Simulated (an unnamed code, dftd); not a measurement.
Reaction: C3H8O (SMILES CCCO) → CH3 (SMILES [CH3], doublet) + C2H5O (SMILES [CH2]CO, doublet) (the C-C bond breaks)
Each species at its own B3LYP-D3(BJ)/def2-TZVP minimum (unnamed code), one conformer.

Wanted: bond dissociation energy (enthalpy at 298 K, B3LYP-D3(BJ) rigid-rotor harmonic-oscillator terms), in kcal/mol. Open shells are spin-unrestricted; no spin-orbit coupling. Cores are frozen in correlated methods. Rows without X2C or -DK are non-relativistic. CBS(X,Y): correlation extrapolated as X^-3, Hartree-Fock from the larger set. A bracket is a step between two methods taken in the basis named. Functionals run without relativity, which enters their misses. Double hybrids freeze cores in their MP2 part. '+ core + X2C': CCSD(T) terms for core correlation (cc-pwCVTZ) and scalar relativity (cc-pVTZ-DK).

```
level                                                                            program  bond dissociation energy (kcal/mol)  difference against the last row
------------------------------------------------------------------------  --------------  -----------------------------------  -------------------------------
r2SCAN-D4/def2-TZVPD                                                     unnamed + dftd4                                 81.3                             -9.3
CAM-B3LYP-D4/def2-TZVPD                                                  unnamed + dftd4                                 86.5                             -4.1
B2PLYP-D4/def2-TZVPD                                                     unnamed + dftd4                                 87.0                             -3.6
MP2/cc-pVTZ                                                                      unnamed                                 93.5                              2.9
MP2/CBS(cc-pVTZ,cc-pVQZ)                                                         unnamed                                 95.2                              4.6
CCSD(T)/cc-pVTZ                                                                  unnamed                                 89.1                             -1.5
CCSD(T)/CBS(cc-pVTZ,cc-pVQZ) + core + X2C                                        unnamed                                 90.6                              0.0
CCSDT(Q)/cc-pVDZ                                                                 unnamed                                 88.0                             -2.6
CCSD(T)/CBS(cc-pVTZ,cc-pVQZ) + [CCSDT(Q) - CCSD(T)]/cc-pVDZ + core + X2C         unnamed                                 90.6                              0.0
```
